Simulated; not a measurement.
The input, for the program:

```yaml
crystal:
  periodic: [false, false, false]
  atoms:
    - {symbol: Si, position_ang: [-0.111898, 0.000000, 0.563595]}
    - {symbol: N, position_ang: [0.184043, 0.000000, -1.157764]}
    - {symbol: H, position_ang: [0.586270, -1.214569, 1.089744]}
    - {symbol: H, position_ang: [0.586272, 1.214567, 1.089745]}
    - {symbol: H, position_ang: [-0.612107, 0.000001, -1.794945]}
basis:
  gaussian: {orbitals: cc-pVDZ, fitting: {mean_field: def2-universal-jkfit}}
total_charge: 1
magnetization: {spin_polarized: false, initial_magnetization: 3}
correlation: {method: bccd, electrons: outside_noble_gas}
```

```sh
$ dft run in.yaml --threads 1 --pin off --events-out ev --progress --plain --max-ram 2393MiB
```

Log:

```
259 factors; integrals over basis functions are off by at most 3.6e-1 eV
mean field evaluation 1: about -9373.7090 eV, gradient 3.2e1 eV
mean field evaluation 2: about -9375.1430 eV, gradient 3.3e1 eV
mean field evaluation 4: about -9379.6440 eV, gradient 4.9e0 eV
mean field evaluation 8: about -9379.8442 eV, gradient 2.2e-3 eV
mean field evaluation 16: about -9379.8433 eV, gradient 1.9e-1 eV
mean field evaluation 32: about -9377.1779 eV, gradient 9.8e-2 eV
mean field evaluation 64: about -9375.0873 eV, gradient 1.2e-1 eV
mean field evaluation 96: about -9374.5886 eV, gradient 7.6e-1 eV
mean field evaluation 128: about -9379.8440 eV, gradient 8.2e-2 eV
mean field -9379.84415181 eV, -344.7029146922 hartree, gradient 1.4e-6 eV, S^2 3.750000; 4 other end points of the search recorded, 0 dependent functions left out
mean field evaluation 160: about -9376.2141 eV, gradient 9.9e0 eV
determinant -9379.84415181 eV, -344.7029146922 hartree, with singles and doubles -9385.86283280 eV, -344.9240971390 hartree
determinant -9377.17808592 eV, -344.6049385779 hartree, with singles and doubles -9383.99363487 eV, -344.8554053821 hartree
6 core orbitals not correlated: weight in the atoms' cores, before any rotation towards them, 1.000 or more for the frozen orbitals, at most 0.000 for the correlated occupied ones
reference -9379.84415181 eV, -344.7029146922 hartree; 7, 4 occupied and 34, 37 virtual orbitals, 259 factors
second order -4.78529435 eV of doubles, -0.12871918 eV of singles
cycle   1  -6.01604430 eV  change    2.6e-3 eV  update   1.2e-2
cycle   2  -6.01175345 eV  change    4.3e-3 eV  update   3.7e-3
cycle   3  -6.00874620 eV  change    3.0e-3 eV  update   2.3e-3
cycle   4  -6.00842074 eV  change    3.3e-4 eV  update   1.3e-3
cycle   5  -6.00876956 eV  change   -3.5e-4 eV  update   6.3e-4
cycle   6  -6.00866385 eV  change    1.1e-4 eV  update   3.5e-4
cycle   7  -6.00875247 eV  change   -8.9e-5 eV  update   1.3e-4
cycle   8  -6.00878444 eV  change   -3.2e-5 eV  update   4.5e-5
cycle   9  -6.00878321 eV  change    1.2e-6 eV  update   1.6e-5
cycle  10  -6.00877990 eV  change    3.3e-6 eV  update   9.2e-6
Total energy: -9385.85293171 eV, -344.9237332806 hartree
```

Ran on 1 thread of Arm Neoverse V1, shared host: 1.9 s wall, 0.25 GiB peak host memory.
